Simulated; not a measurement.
# singlet O2F+ at 6 levels

Wanted: a comparison of 6 runs (HSE06/STO-3G, PBE0/STO-3G, wB97M-V/STO-3G, MP2/STO-3G, CCSDT/STO-3G, FCI/STO-3G) of singlet O2F+. 

Program for the calculation: unnamed code.

46 further runs of the same task are left out: 12 that didn't finish, 34 set aside as unsound or not needed.

## Step 1: The structure to begin with

The species is O2F+ (3 atoms), meant as a singlet with charge +1. As SMILES of the parent species, `[O]OF`. The coordinates come from a GFN2-xTB relaxation. That shape belongs to the parent species and isn't relaxed for this state.

Bond lengths: O1–O2 1.194 Å. A long bond or contact: O2–F3 1.563 Å.

## Step 2: The energy at HSE06/STO-3G (run 1)

molecule.yaml reads:

```yaml
crystal:
  periodic: [false, false, false]
  atoms:
    - {symbol: O, position_ang: [0.949760, -0.292600, 0.491570]}
    - {symbol: O, position_ang: [0.124690, 0.486900, 0.122000]}
    - {symbol: F, position_ang: [-1.074440, -0.194290, -0.613560]}
basis:
  gaussian:
    orbitals: STO-3G
total_charge: 1
hamiltonian:
  xc: hse06
accuracy: high
```

Run with:

```
$ dft run molecule.yaml --threads 1 --pin off --max-ram 2610MiB --events-out events.jsonl --progress --plain --runs-dir runs
```

Standard output:

```text
Warning: RAYON_NUM_THREADS=1 ignored (pool sized by the plan → 1); use --threads N
Functional definition: HSE06
  name "HSE06"
  parameter a = 0.25
  parameter omega = 0.11/bohr
  exchange = pbe_x - a*pbe_x_sr(omega) + a*exact_x_sr(omega)
  correlation = pbe_c
250 factors; integrals over basis functions are off by at most 3.6e-8 eV
39 factors; integrals over basis functions are off by at most 3.5e-10 eV
mean field evaluation 1: about -6686.3801 eV, gradient 3.9e1 eV
mean field evaluation 2: about -6401.9095 eV, gradient 1.6e2 eV
mean field evaluation 4: about -6683.6206 eV, gradient 5.6e1 eV
mean field evaluation 8: about -6694.4555 eV, gradient 3.3e-2 eV
mean field evaluation 16: about -6694.4544 eV, gradient 4.1e-8 eV
mean field -6694.45436098 eV, -246.0166601020 hartree, gradient 4.1e-8 eV, S^2 0.000000; 0 other end points of the search recorded, 0 dependent functions left out
reference -6694.45436158 eV, -246.0166601240 hartree; 12, 12 occupied and 3, 3 virtual orbitals, 250 factors
Total energy: -6694.45436158 eV, -246.0166601240 hartree
```

Wall time 0.74 s (1 thread of Arm Neoverse V2, shared host).

## Step 3: The energy at PBE0/STO-3G (run 2)

input.yaml reads:

```yaml
crystal:
  periodic: [false, false, false]
  atoms:
    - {symbol: O, position_ang: [0.949760, -0.292600, 0.491570]}
    - {symbol: O, position_ang: [0.124690, 0.486900, 0.122000]}
    - {symbol: F, position_ang: [-1.074440, -0.194290, -0.613560]}
basis:
  gaussian:
    orbitals: STO-3G
total_charge: 1
hamiltonian:
  xc: pbe0
accuracy: high
```

Run with:

```
$ dft run input.yaml --threads 1 --pin off --max-ram 2610MiB --events-out events.jsonl --progress --plain --runs-dir runs
```

Standard output:

```text
Warning: RAYON_NUM_THREADS=1 ignored (pool sized by the plan → 1); use --threads N
Functional definition: PBE0
  name "PBE0"
[... 1 set-up line as earlier in the session ...]
  parameter kappa = 0.804
  parameter beta = 0.06672455060314922
  exchange = (1 - a)*pbe_x(kappa = kappa, mu = beta*pi^2/3) + a*exact_x
  correlation = pbe_c(beta = beta)
250 factors; integrals over basis functions are off by at most 3.6e-8 eV
mean field evaluation 1: about -6686.3897 eV, gradient 4.0e1 eV
mean field evaluation 2: about -6408.7217 eV, gradient 1.8e2 eV
mean field evaluation 4: about -6692.9610 eV, gradient 2.1e1 eV
mean field evaluation 8: about -6692.9549 eV, gradient 2.1e1 eV
mean field evaluation 16: about -6694.6657 eV, gradient 1.0e-8 eV
mean field -6694.66565886 eV, -246.0244251558 hartree, gradient 2.6e-8 eV, S^2 0.000000; 0 other end points of the search recorded, 0 dependent functions left out
reference -6694.66565931 eV, -246.0244251723 hartree; 12, 12 occupied and 3, 3 virtual orbitals, 250 factors
Total energy: -6694.66565931 eV, -246.0244251723 hartree
```

Run time: 0.62 s. Hardware: 1 thread of Arm Neoverse V2, shared host.

Runs 3 to 4 aren't shown in full; the table further down has their settings and results.

## Step 4: A single-point energy at CCSDT/STO-3G (run 5)

job.yaml reads:

```yaml
crystal:
  periodic: [false, false, false]
  atoms:
    - {symbol: O, position_ang: [0.949760, -0.292600, 0.491570]}
    - {symbol: O, position_ang: [0.124690, 0.486900, 0.122000]}
    - {symbol: F, position_ang: [-1.074440, -0.194290, -0.613560]}
basis:
  gaussian: {orbitals: STO-3G}
total_charge: 1
correlation: {method: ccsdt, frozen_orbitals: {F: 1, O: 1}}
accuracy: high
scf: {omitted_lower_state_checks: [cluster_reference, increment]}
```

Run with:

```
$ dft run job.yaml --threads 1 --pin off --max-ram 2610MiB --events-out events.jsonl --progress --plain --runs-dir runs
```

Standard output:

```text
Warning: RAYON_NUM_THREADS=1 ignored (pool sized by the plan → 1); use --threads N
[... 14 lines left out ...]
3 core orbitals not correlated: weight in the atoms' cores, before any rotation towards them, 1.000 or more for the frozen orbitals, at most 0.000 for the correlated occupied ones
[... 52 lines left out ...]
Total energy: -6678.71234011 eV, -245.4381515051 hartree
Checks for a lower state left out: cluster_reference, increment
```

Run time: 0.42 s. Hardware: 1 thread of Arm Neoverse V2, shared host.

## Step 5: A single-point energy at FCI/STO-3G (run 6)

in.yaml reads:

```yaml
crystal:
  periodic: [false, false, false]
  atoms:
    - symbol: O
      position_ang: [0.949760, -0.292600, 0.491570]
    - symbol: O
      position_ang: [0.124690, 0.486900, 0.122000]
    - symbol: F
      position_ang: [-1.074440, -0.194290, -0.613560]
basis:
  gaussian: {orbitals: STO-3G}
magnetization: {spin_polarized: false}
correlation: {method: fci, frozen_orbitals: {F: 1, O: 1}}
accuracy: high
total_charge: 1
```

Run with:

```
$ dft run in.yaml --threads 1 --pin off --max-ram 2610MiB --events-out events.jsonl --progress --plain --runs-dir runs
```

Standard output (excerpt; [...] marks lines left out):

```text
Warning: RAYON_NUM_THREADS=1 ignored (pool sized by the plan → 1); use --threads N
Functional definition: HF
  name "HF"
[...]
250 factors; integrals over basis functions are off by at most 3.6e-8 eV
[...]
mean field -6671.75227433 eV, -245.1823738055 hartree, gradient 2.6e-8 eV, S^2 0.000000; 5 other end points of the search recorded, 0 dependent functions left out; unrestricted orbitals would lower it
[...]
determinant -6671.75227433 eV, -245.1823738055 hartree, with singles and doubles -6678.11293361 eV, -245.4161237225 hartree
determinant -6668.45542058 eV, -245.0612166649 hartree, with singles and doubles -6672.88556189 eV, -245.2240213552 hartree
3 core orbitals not correlated: weight in the atoms' cores, before any rotation towards them, 1.000 or more for the frozen orbitals, at most 0.000 for the correlated occupied ones
reference -6671.75227433 eV, -245.1823738055 hartree; 9, 9 occupied and 3, 3 virtual orbitals, 250 factors
state -6678.77460633 eV, -245.4404397467 hartree
Total energy: -6678.77460633 eV, -245.4404397467 hartree
```

It took 0.48 s on 1 thread of Arm Neoverse V2, shared host.

## Step 6: Overview of the runs

| run | level | frozen core orbitals | energy (Eh) | wall time |
| --- | --- | --- | --- | --- |
| 1 | HSE06/STO-3G | – | -246.016660 | 0.74 s |
| 2 | PBE0/STO-3G | – | -246.024425 | 0.62 s |
| 3 | wB97M-V/STO-3G | – | -246.250084 | 9.3 s |
| 4 | MP2/STO-3G | 3 | -245.370568 | 0.12 s |
| 5 | CCSDT/STO-3G | 3 | -245.438152 | 0.42 s |
| 6 | FCI/STO-3G | 3 | -245.440440 | 0.48 s |

## Step 7: Outcome

| quantity | value |
| --- | --- |
| run 6: total energy | -245.44044 Eh |
| run 6: correlation energy (3 core orbitals frozen) | -258.1 mEh |

What this shows: Against full CI in this basis: MP2 +69.9 mEh; CCSDT +2.3 mEh. Totals of different functionals can't be ranked against each other. In runs 4, 5 the log says that unrestricted orbitals would lower the reference, so the values rest on an unstable closed-shell determinant (other closed-shell runs at this shape may share the fault). In runs 1, 2, 3, 4, 5, 6 the basis is minimal, so the values are rough. All runs together took 12 s, the longest 9.3 s.
